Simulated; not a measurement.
**AlH$_{2}$⁻, singlet: stretch scan**

Starting geometry (PBE0/def2-TZVPD stationary point for this spin, not checked as a minimum):

```xyz
3

Al    0.0000   -0.0810    0.0000
H     0.0000    1.0848   -1.2329
H     0.0000    1.0848    1.2329
```

From there H2 moves along the line of the two atoms named below, all else staying in place; atoms are numbered as listed. Energies are in kJ/mol, counted from the starting geometry at the same level. Kohn–Sham curves are unrestricted where that lies lower, except RKS.

Basis aug-cc-pVDZ. Correlated methods freeze the noble-gas cores.

Unrestricted Kohn–Sham rows aren't spin-pure: their determinants' ⟨S²⟩ exceeds S(S+1) by up to 0.37, so they mix in states of higher spin. The highest occupied Kohn–Sham level of the anion is positive, up to +1.16 eV, so in those functionals the extra electron is held by the basis alone, which enters their differences from the reference. A value is left out where its run failed or describes another state than the reference as far as symmetry and spin tell, or, spin-broken singlets apart, can't be checked.

In so small a basis the reference is far from its limit while semilocal and hybrid functionals are nearer theirs (RPA and double hybrids share part of the reference's basis error), so the functionals' errors here hold much of the reference's basis and frozen-core error, which can add to them or hide them.

Full CI is exact within this basis and frozen core; it isn't the basis-set limit.

```json
{"distance Al1-H2 (Å)": "1.328", "full CI": "94.5", "PBE": "–", "B97M-V": "94.4", "B3LYP": "92.2", "wB97M-V": "91.9", "RKS PBE0": "94.4", "RPA-PBE": "–"}
{"distance Al1-H2 (Å)": "1.536", "full CI": "13.7", "PBE": "15.3", "B97M-V": "14.6", "B3LYP": "13.3", "wB97M-V": "13.1", "RKS PBE0": "13.8", "RPA-PBE": "14.5"}
{"distance Al1-H2 (Å)": "1.697", "full CI": "0.0", "PBE": "0.0", "B97M-V": "0.0", "B3LYP": "0.0", "wB97M-V": "0.0", "RKS PBE0": "0.0", "RPA-PBE": "0.0"}
{"distance Al1-H2 (Å)": "1.861", "full CI": "6.6", "PBE": "5.2", "B97M-V": "5.4", "B3LYP": "6.8", "wB97M-V": "6.9", "RKS PBE0": "7.0", "RPA-PBE": "5.7"}
{"distance Al1-H2 (Å)": "2.048", "full CI": "25.5", "PBE": "23.0", "B97M-V": "22.9", "B3LYP": "25.8", "wB97M-V": "26.0", "RKS PBE0": "26.7", "RPA-PBE": "23.3"}
{"distance Al1-H2 (Å)": "2.284", "full CI": "54.3", "PBE": "51.1", "B97M-V": "50.8", "B3LYP": "54.7", "wB97M-V": "55.2", "RKS PBE0": "57.4", "RPA-PBE": "50.4"}
{"distance Al1-H2 (Å)": "2.679", "full CI": "99.2", "PBE": "95.9", "B97M-V": "95.8", "B3LYP": "99.5", "wB97M-V": "100.7", "RKS PBE0": "105.9", "RPA-PBE": "92.2"}
{"distance Al1-H2 (Å)": "3.178", "full CI": "141.2", "PBE": "138.0", "B97M-V": "137.8", "B3LYP": "140.8", "wB97M-V": "143.8", "RKS PBE0": "151.7", "RPA-PBE": "129.8"}
{"distance Al1-H2 (Å)": "3.675", "full CI": "169.0", "PBE": "165.0", "B97M-V": "163.4", "B3LYP": "167.3", "wB97M-V": "172.2", "RKS PBE0": "181.6", "RPA-PBE": "152.8"}
{"distance Al1-H2 (Å)": "4.500", "full CI": "196.3", "PBE": "186.4", "B97M-V": "185.9", "B3LYP": "189.1", "wB97M-V": "199.4", "RKS PBE0": "209.4", "RPA-PBE": "169.4"}
{"distance Al1-H2 (Å)": "5.772", "full CI": "215.0", "PBE": "192.2", "B97M-V": "194.8", "B3LYP": "197.7", "wB97M-V": "217.0", "RKS PBE0": "226.4", "RPA-PBE": "164.1"}
```

B97M-V at 5.772 Å lies 20.2 kJ/mol (9 %) below the reference in this basis. B3LYP at 5.772 Å lies 17.3 kJ/mol (8 %) below the reference in this basis. PBE at 5.772 Å lies 22.8 kJ/mol (11 %) below the reference in this basis.

Timing: 242 timed runs behind this (inputs of 3 atoms) needed 0.36 to 43 s of wall time each (median 1.8 s), on 1 to 2 threads of AMD EPYC 7R13, plus one NVIDIA H100 GPU for 22 of the runs. Among them: PBE0/aug-cc-pVDZ (22 runs), 0.36 to 4 s each on one thread; B3LYP/aug-cc-pVDZ (11 runs), 0.85 to 4.1 s each on one thread; PBE/aug-cc-pVDZ (11 runs), 1.3 to 5.5 s each on one thread; wB97M-V/aug-cc-pVDZ (11 runs), 2.6 to 5.5 s each on one thread; B97M-V/aug-cc-pVDZ (11 runs), 4 to 19 s each on one thread. Launch command of the longest: `dft run in.yaml --threads 2 --pin off --events-out ev --progress --plain --max-ram 24576MiB --backend cuda --devices 0, --max-vram 18GiB`. This isn't a like-for-like benchmark. The hosts and some GPUs were shared with other jobs. The program was a development build.
